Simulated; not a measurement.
C3H5FO can be A, `FCC1CO1`, or B, `C=CC(O)F`.

Computed with an electronic-structure code on PBE0-D4/def2-TZVP structures; ΔE is electronic, products minus reactants. CCSD(T)/CBS is the MP2 limit (def2-TZVPP, def2-QZVPP) plus CCSD(T) − MP2 in def2-TZVPP, frozen cores. DFT in def2-TZVPP. One conformer a species, not always the lowest.

(1) Which is lower in electronic energy at CCSD(T)/CBS, and by how much? (Estimate.)

(2) Give E(B) − E(A) in kcal/mol with r2SCAN-D4, B2PLYP, PBE0-D4, CCSD/def2-TZVPP, MP2/def2-TZVPP, ωB97M-V, HF/def2-TZVPP. (An estimate is asked.)

Largest T1 diagnostic: 0.012.

## Answers

(1) Computed: B, by 20.7 kcal/mol.

(2) The program gave: r2SCAN-D4 -18.7, B2PLYP -20.3, PBE0-D4 -17.3, CCSD/def2-TZVPP -20.2, MP2/def2-TZVPP -18.9, ωB97M-V -19.7, HF/def2-TZVPP -22.0. None reverses the order clearly.

In def2-TZVPP, CCSD(T) changes the Hartree–Fock value by +1.6 kcal/mol (the triples alone add −0.2 kcal/mol) and MP2 changes it by +3.1 kcal/mol.

Wall-clock times of runs on species here (10 atoms): PBE0-D4/def2-TZVPP single point (2 runs), 1.6 to 9.5 s each; PBE0-D4/def2-TZVP vibrational analysis, 4.1 min. They ran on 4 threads of Arm Neoverse V2 or Intel Xeon at 2.5 GHz. The hosts were shared, and the program was a development build.
